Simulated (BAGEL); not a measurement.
# ROHF/6-31G(d) (density fitting with qzvpp-jkfit, spherical functions) run of CH3Mg (SMILES [CH3][Mg])

Aim: the vertical doublet–quartet gap of CH3Mg at ROHF/6-31G* (density fitting with qzvpp-jkfit, spherical functions), from 2 runs. 

The calculation is run with BAGEL 1.2.2.

2 further runs of the same task are left out: 2 set aside as unsound or not needed.

## (1) The molecule

CH3Mg: 5 atoms, total charge 0, spin state doublet. SMILES: `[CH3][Mg]`. The coordinates come from a PBE0-D4/def2-TZVP relaxation.

Bond lengths: C1–Mg2 2.116 Å, C1–H3 1.094 Å, C1–H4 1.094 Å, C1–H5 1.094 Å. Angles: Mg2–C1–H3 110.5°, Mg2–C1–H4 110.5°, Mg2–C1–H5 110.5°, H3–C1–H4 108.4°, H3–C1–H5 108.4°, H4–C1–H5 108.4°.

## (2) The energy at ROHF/6-31G(d) (density fitting with qzvpp-jkfit, spherical functions)

File calc.json:

```json
{ "bagel" : [

{
  "title" : "molecule",
  "basis" : "6-31gs.json",
  "df_basis" : "qzvpp-jkfit",
  "angstrom" : "true",
  "geometry" : [
    { "atom" : "C", "xyz" : [       0.094600,      -0.156300,      -0.109000 ] },
    { "atom" : "Mg", "xyz" : [      -0.831300,       1.393900,       0.993700 ] },
    { "atom" : "H", "xyz" : [       0.355500,      -0.991200,       0.548600 ] },
    { "atom" : "H", "xyz" : [      -0.578500,      -0.527000,      -0.888200 ] },
    { "atom" : "H", "xyz" : [       1.009700,       0.207000,      -0.586500 ] }
  ]
},

{
  "title" : "rohf",
  "nopen" : 1
},

{
  "title" : "print",
  "file" : "orbitals.molden",
  "orbitals" : "true"
}

]}
```

The basis set 6-31G* is read from a file made from the Basis Set Exchange's data (not shown).

On the command line:

```sh
BAGEL_NUM_THREADS=1 BAGEL calc.json > calc.out
```

Output:

```text
* using 1 threads per process

  ===============================================================
  ===============================================================

  *** Geometry ***

  { "atom" : "C", "xyz" : [      0.178768,     -0.295364,     -0.205980 ] },
  { "atom" : "Mg", "xyz" : [     -1.570929,      2.634089,      1.877821 ] },
  { "atom" : "H", "xyz" : [      0.671798,     -1.873097,      1.036704 ] },
  { "atom" : "H", "xyz" : [     -1.093207,     -0.995886,     -1.678455 ] },
  { "atom" : "H", "xyz" : [      1.908056,      0.391173,     -1.108324 ] },

  Number of auxiliary basis functions:      241

  Since a DF basis is specified, we compute 2- and 3-index integrals:
    o Being stored without compression. Storage requirement is 0.003 GB

  Number of basis functions:       38
  Number of electrons      :       21

    * METHOD: MOLECULE                             0.07

  *** Open-shell HF ***

  === Nuclear Repulsion ===
    34.6597920582

      * DIIS with orbital gradients will be used.

  === ROHF iteration (6-31gs.json) ===
      0       -239.08949337          0.04364387           0.02
      1       -239.14776999          0.02197769           0.02
      2       -239.16349654          0.01225308           0.02
      3       -239.16959485          0.00249633           0.02
      4       -239.17165113          0.00133001           0.02
      5       -239.17231963          0.00015853           0.02
      6       -239.17247015          0.00006063           0.02
      7       -239.17246846          0.00001702           0.02
      8       -239.17246794          0.00000423           0.01
      9       -239.17246863          0.00000096           0.01
     10       -239.17246875          0.00000023           0.01
     11       -239.17246871          0.00000007           0.01
     12       -239.17246872          0.00000001           0.01
     13       -239.17246872          0.00000000           0.01
    * SCF iteration converged.

    * S^2 (ROHF) is 0.7500

    * Permanent dipole moment:
           (    0.169885,    -0.284483,    -0.202350) a.u.

    * METHOD: ROHF                                 0.29

    * METHOD: PRINT                                0.00

  ===============================================================
```

It took 0.62 s on 1 thread of Intel Xeon Platinum 8259CL at 2.50GHz (Skylake/Cascade Lake), shared host; peak memory 0.079 GiB.

## (3) The quartet, same level

File hf.json:

```json
{ "bagel" : [

{
  "title" : "molecule",
  "basis" : "6-31gs.json",
  "df_basis" : "qzvpp-jkfit",
  "angstrom" : true,
  "geometry" : [
    { "atom" : "C", "xyz" : [       0.094600,      -0.156300,      -0.109000 ] },
    { "atom" : "Mg", "xyz" : [      -0.831300,       1.393900,       0.993700 ] },
    { "atom" : "H", "xyz" : [       0.355500,      -0.991200,       0.548600 ] },
    { "atom" : "H", "xyz" : [      -0.578500,      -0.527000,      -0.888200 ] },
    { "atom" : "H", "xyz" : [       1.009700,       0.207000,      -0.586500 ] }
  ]
},

{
  "title" : "rohf",
  "nopen" : 3
},

{
  "title" : "print",
  "file" : "orbitals.molden",
  "orbitals" : true
}

]}
```

The basis set 6-31G* is read from a file made from the Basis Set Exchange's data (not shown).

On the command line:

```sh
BAGEL_NUM_THREADS=1 BAGEL hf.json > hf.out
```

Output:

```text
* using 1 threads per process

  ===============================================================
  ===============================================================

  *** Geometry ***

  { "atom" : "C", "xyz" : [      0.178768,     -0.295364,     -0.205980 ] },
  { "atom" : "Mg", "xyz" : [     -1.570929,      2.634089,      1.877821 ] },
  { "atom" : "H", "xyz" : [      0.671798,     -1.873097,      1.036704 ] },
  { "atom" : "H", "xyz" : [     -1.093207,     -0.995886,     -1.678455 ] },
  { "atom" : "H", "xyz" : [      1.908056,      0.391173,     -1.108324 ] },

  Number of auxiliary basis functions:      241

  Since a DF basis is specified, we compute 2- and 3-index integrals:
    o Being stored without compression. Storage requirement is 0.003 GB

  Number of basis functions:       38
  Number of electrons      :       21

    * METHOD: MOLECULE                             0.07

  *** Open-shell HF ***

  === Nuclear Repulsion ===
    34.6597920582

      * DIIS with orbital gradients will be used.

  === ROHF iteration (6-31gs.json) ===
      0       -238.92348643          0.02488707           0.01
      1       -238.96799335          0.01016649           0.01
      2       -238.97487568          0.00408598           0.01
      3       -238.97662534          0.00203437           0.01
      4       -238.97712165          0.00050370           0.01
      5       -238.97719174          0.00010417           0.01
      6       -238.97722030          0.00011500           0.01
      7       -238.97721664          0.00009301           0.01
      8       -238.97720725          0.00002587           0.01
      9       -238.97720791          0.00000734           0.01
     10       -238.97720827          0.00000404           0.01
     11       -238.97720828          0.00000152           0.01
     12       -238.97720836          0.00000047           0.01
     13       -238.97720836          0.00000010           0.01
     14       -238.97720836          0.00000005           0.01
     15       -238.97720836          0.00000004           0.01
     16       -238.97720836          0.00000004           0.01
     17       -238.97720836          0.00000004           0.01
     18       -238.97720836          0.00000004           0.01
     19       -238.97720836          0.00000003           0.01
     20       -238.97720836          0.00000001           0.01
     21       -238.97720836          0.00000000           0.01
    * SCF iteration converged.

    * S^2 (ROHF) is 3.7500

    * Permanent dipole moment:
           (   -0.471507,     0.789386,     0.561522) a.u.

    * METHOD: ROHF                                 0.28

    * METHOD: PRINT                                0.00

  ===============================================================
```

Wall time 0.6 s (1 thread of Intel Xeon Platinum 8259CL at 2.50GHz (Skylake/Cascade Lake), shared host); peak memory 0.079 GiB.

## (4) What came out

Level: ROHF/6-31G* (density fitting with qzvpp-jkfit, spherical functions).

| quantity | value |
| --- | --- |
| doublet: total energy | -239.17247 Eh |
| doublet: dipole moment | 0.99 D |
| doublet: ⟨S²⟩ | 0.750 |
| quartet: total energy | -238.97721 Eh |
| quartet: dipole moment | 2.74 D |
| quartet: ⟨S²⟩ | 3.750 |
| vertical energy of the quartet above the doublet | 5.313 eV |

**Reading.** At this shape the quartet lies 5.31 eV (123 kcal/mol) above the doublet.
